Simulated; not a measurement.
Input:

Input:
```yaml
crystal:
  periodic: [false, false, false]
  atoms:
    - {symbol: C, position_ang: [-0.00546747, -0.33997926, 0.73796613]}
    - {symbol: N, position_ang: [0.02394866, 0.91170238, -0.00302415]}
    - {symbol: C, position_ang: [-0.01251727, -0.34468226, -0.73569509]}
    - {symbol: H, position_ang: [-0.92089558, -0.54042672, 1.28685014]}
    - {symbol: H, position_ang: [-0.93314877, -0.54860096, -1.27450514]}
    - {symbol: H, position_ang: [0.90328267, -0.58837280, 1.27827652]}
    - {symbol: H, position_ang: [0.89102947, -0.59654704, -1.28307876]}
basis:
  gaussian:
    orbitals: def2-TZVPD
hamiltonian:
  xc: {name: r2SCAN}
magnetization: {spin_polarized: true, initial_magnetization: 1}
output: {forces: true}
```

**Question.** Which total energy does the run end on?

**Answer.** -133.24159 Eh (r2SCAN/def2-TZVPD). The basis has 147 functions.

It need not be the lowest isomer of its formula.
